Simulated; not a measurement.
Born–Oppenheimer molecular dynamics of BH₄MgSi (7 atoms, charge 0, multiplicity 2). It starts from a relaxed structure.

Computed with an electronic-structure code, UKS r2SCAN-D4/STO-3G.

* ensemble: NVE (velocity Verlet)
* time step: 0.5 fs
* steps asked: 300
* starting velocities drawn for: 300 K
* seed: 336520

Frames 10 fs apart, positions in Å, forces in eV/Å.

Velocities at 20 fs (Å/ps):

```
Mg 0.90 -0.72 -0.34
B -4.08 4.33 1.42
Si 2.09 -1.12 -0.01
H 3.90 13.95 0.23
H -12.50 -5.76 1.94
H -10.07 -10.56 -1.27
H -17.53 4.28 -7.64
```

```xyz
7
Properties=species:S:1:pos:R:3:forces:R:3 time_fs=20 energy_less_start_eV=0.111 T=129
Mg -2.418 -0.990 0.240 0.46 -0.10 -0.08
B -0.345 -1.148 0.158 0.21 -0.14 -0.72
Si 0.523 0.627 0.072 -1.03 -0.84 -0.03
H 0.055 -1.996 -0.609 -0.50 0.65 0.60
H 0.295 1.423 -1.129 0.00 -0.05 0.07
H 0.007 1.463 1.153 0.50 0.12 -0.12
H 1.950 0.463 0.144 0.36 0.35 0.28
7
Properties=species:S:1:pos:R:3:forces:R:3 time_fs=30 energy_less_start_eV=0.067 T=197
Mg -2.404 -0.998 0.236 -0.07 0.04 -0.03
B -0.379 -1.091 0.166 0.59 -1.06 -0.61
Si 0.523 0.604 0.072 0.56 0.81 0.43
H -0.011 -1.928 -0.618 -0.42 0.46 0.55
H 0.196 1.381 -1.123 0.17 -0.03 0.07
H 0.114 1.496 1.159 0.08 -0.05 -0.21
H 2.012 0.621 0.172 -0.90 -0.17 -0.19
7
Properties=species:S:1:pos:R:3:forces:R:3 time_fs=40 energy_less_start_eV=0.107 T=134
Mg -2.390 -1.004 0.230 -0.38 0.18 0.10
B -0.389 -1.070 0.166 0.00 -0.98 0.03
Si 0.517 0.600 0.081 1.28 0.94 -0.34
H -0.204 -1.946 -0.605 0.26 0.28 0.13
H 0.203 1.351 -1.125 -0.02 0.05 -0.08
H 0.241 1.573 1.113 -0.36 -0.04 0.26
H 2.006 0.640 0.099 -0.79 -0.42 -0.10
7
Properties=species:S:1:pos:R:3:forces:R:3 time_fs=50 energy_less_start_eV=0.102 T=142
Mg -2.390 -1.005 0.228 -0.51 0.09 0.09
B -0.395 -1.106 0.179 0.32 0.50 0.21
Si 0.523 0.623 0.082 -0.99 -1.16 -0.55
H -0.155 -1.912 -0.621 0.24 -0.25 -0.25
H 0.221 1.353 -1.133 -0.02 0.21 -0.07
H 0.163 1.530 1.142 0.35 0.23 0.24
H 1.931 0.373 -0.013 0.60 0.37 0.33
7
Properties=species:S:1:pos:R:3:forces:R:3 time_fs=60 energy_less_start_eV=0.096 T=153
Mg -2.409 -1.001 0.229 0.08 -0.05 -0.01
B -0.370 -1.129 0.187 -0.17 1.20 0.43
Si 0.517 0.622 0.069 -0.69 -0.09 0.61
H 0.015 -1.858 -0.605 0.10 -0.84 -0.62
H 0.250 1.455 -1.101 0.02 -0.11 0.07
H 0.336 1.524 1.205 -0.27 -0.08 -0.22
H 1.921 0.424 0.109 0.94 -0.03 -0.25
7
Properties=species:S:1:pos:R:3:forces:R:3 time_fs=70 energy_less_start_eV=0.080 T=177
Mg -2.425 -0.999 0.230 0.66 -0.04 -0.03
B -0.335 -1.115 0.177 -0.95 0.58 0.52
Si 0.517 0.612 0.071 0.71 1.05 0.34
H 0.013 -1.934 -0.542 0.16 -0.67 -0.57
H 0.257 1.501 -1.066 -0.21 -0.31 0.06
H 0.293 1.522 1.204 -0.22 -0.36 -0.26
H 1.977 0.560 0.061 -0.15 -0.23 -0.06
7
Properties=species:S:1:pos:R:3:forces:R:3 time_fs=80 energy_less_start_eV=0.128 T=102
Mg -2.419 -0.999 0.229 0.43 0.07 -0.02
B -0.352 -1.106 0.164 -0.44 0.05 0.40
Si 0.534 0.619 0.079 -0.07 -0.67 -0.58
H -0.087 -2.030 -0.486 0.22 -0.14 -0.30
H 0.099 1.388 -1.082 0.18 0.13 0.04
H 0.067 1.425 1.193 0.55 0.25 0.07
H 2.018 0.548 -0.040 -0.87 0.31 0.39
7
Properties=species:S:1:pos:R:3:forces:R:3 time_fs=90 energy_less_start_eV=0.085 T=169
Mg -2.398 -0.996 0.228 -0.32 0.10 -0.02
B -0.395 -1.113 0.169 0.86 -0.29 -0.02
Si 0.528 0.613 0.074 0.10 -0.34 0.19
H -0.082 -2.024 -0.525 -0.07 0.40 0.16
H 0.070 1.369 -1.073 0.18 0.29 -0.18
H 0.228 1.475 1.191 -0.31 0.18 0.18
H 1.997 0.696 0.089 -0.43 -0.34 -0.32
7
Properties=species:S:1:pos:R:3:forces:R:3 time_fs=100 energy_less_start_eV=0.064 T=201
Mg -2.387 -0.990 0.226 -0.33 0.03 0.01
B -0.382 -1.119 0.189 0.72 -0.53 -0.74
Si 0.508 0.605 0.075 -0.25 0.49 -0.05
H -0.042 -1.942 -0.625 -0.33 0.53 0.63
H 0.218 1.460 -1.065 -0.28 -0.17 -0.18
H 0.253 1.530 1.159 -0.16 -0.05 0.25
H 1.936 0.588 0.016 0.63 -0.30 0.08
7
Properties=species:S:1:pos:R:3:forces:R:3 time_fs=110 energy_less_start_eV=0.146 T=75
Mg -2.386 -0.982 0.225 0.17 -0.07 0.07
B -0.334 -1.120 0.195 -0.59 -0.78 -0.91
Si 0.495 0.612 0.076 -0.72 -0.06 -0.10
H -0.065 -1.914 -0.675 -0.16 0.54 0.74
H 0.206 1.410 -1.121 0.04 -0.10 0.28
H 0.175 1.483 1.209 0.40 -0.04 -0.28
H 1.886 0.309 0.000 0.88 0.50 0.20
7
Properties=species:S:1:pos:R:3:forces:R:3 time_fs=120 energy_less_start_eV=0.075 T=185
Mg -2.381 -0.977 0.227 0.06 -0.05 0.04
B -0.342 -1.131 0.179 -0.31 -0.48 -0.33
Si 0.487 0.606 0.076 1.14 0.30 0.43
H -0.056 -1.947 -0.642 -0.10 0.38 0.38
H 0.167 1.382 -1.127 0.14 -0.01 0.26
H 0.301 1.522 1.209 -0.42 -0.21 -0.39
H 1.958 0.479 0.133 -0.51 0.07 -0.39
7
Properties=species:S:1:pos:R:3:forces:R:3 time_fs=130 energy_less_start_eV=0.087 T=166
Mg -2.374 -0.973 0.230 -0.41 0.04 -0.02
B -0.381 -1.148 0.161 0.81 0.35 0.17
Si 0.501 0.600 0.083 0.63 0.46 -0.20
H -0.032 -1.975 -0.584 -0.05 -0.14 -0.13
H 0.171 1.407 -1.075 -0.24 -0.09 -0.32
H 0.107 1.537 1.122 0.05 -0.19 0.22
H 1.984 0.717 0.027 -0.78 -0.44 0.28
```

Of the whole run (150 fs, mean temperature of the second half 148 K): The conserved energy stayed within 0.13 meV per atom of its start (net change 0.1 meV per atom), so the integration is sound. Over the second half the temperature averaged 0.49 of the 300 K drawn at the start: a run that starts near a minimum puts about half its kinetic energy into the potential. A run of 0.15 ps of so small a system gives no equilibrium averages. Limits of this set-up: minimal basis.

The run took 12 min on 1 thread of Arm Neoverse V2 (shared host), peak memory 0.13 GiB.
